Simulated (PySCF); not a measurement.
C3H6Cl (SMILES [CH2-]CCCl), charge -1, singlet, at the geometry of the source list; DF-MP2/cc-pVDZ (PySCF).

This input is right and runs as meant.

Input for PySCF:
```python
from pyscf import gto, scf, mp

mol = gto.M(
    atom='''
C     0.049790   -0.684144    0.000000
C     1.522748   -0.286968    0.000000
C    -0.842839    0.541121    0.000000
H    -0.179108   -1.293917    0.879201
H    -0.179108   -1.293917   -0.879201
Cl   -2.575649    0.097943    0.000000
H     1.772043    0.305904   -0.884730
H     1.772043    0.305904    0.884730
H    -0.669958    1.154036    0.886460
H    -0.669958    1.154036   -0.886460
''',
    basis='cc-pvdz',
    charge=-1,
    spin=0,
    verbose=4,
)

mf = scf.RHF(mol)
mf = mf.density_fit(auxbasis='def2-universal-jkfit')
mf.kernel()

pt = mp.MP2(mf, frozen=8)
pt.kernel()
print('E(MP2) = %.10f' % pt.e_tot)
```

It converges to -577.08470 Eh.

Edit:
```diff
-pt = mp.MP2(mf, frozen=8)
+pt = mf.MP2(frozen=8)
 pt.kernel()
```

Q: What does the program do after this edit?

A: frozen was passed through mf.MP2(...) on a density-fitted mean field. The run ends without an error, but with the wrong result: -577.09856 Eh against -577.08470 Eh for the correct input (-8.70 kcal/mol). Signs: MP2 correlation energy -0.5928 Eh in place of -0.5790 Eh.

Edit:
```diff
-pt = mp.MP2(mf, frozen=8)
+pt = mp.MP2(mf, frozen=[1, 2, 3, 4, 5, 6, 7, 8])
 pt.kernel()
```

Q: Predict the outcome of the edited job.

A: The frozen orbitals were listed from 1, but PySCF counts from 0. The run ends without an error, but with the wrong result: -577.04328 Eh against -577.08470 Eh for the correct input (25.99 kcal/mol). Signs: MP2 correlation energy -0.5376 Eh in place of -0.5790 Eh.

Edit:
```diff
 pt.kernel()
-print('E(MP2) = %.10f' % pt.e_tot)
+print('E(MP2) = %.10f' % pt.e_corr)
```

Q: Predict the outcome of the edited job.

A: pt.e_corr was printed as the total energy. The run ends without an error and prints the correlation energy, -0.57897 Eh, under the name of the total, which is -577.08470 Eh.

Edit:
```diff
-pt = mp.MP2(mf, frozen=8)
+pt = mp.MP2(mf)
 pt.kernel()
+pt.frozen = 8
 print('E(MP2) = %.10f' % pt.e_tot)
```

Q: What does the program do after this edit?

A: frozen was set behind kernel(). The run ends without an error, but with the wrong result: -577.09856 Eh against -577.08470 Eh for the correct input (-8.70 kcal/mol). Signs: MP2 correlation energy -0.5928 Eh in place of -0.5790 Eh.
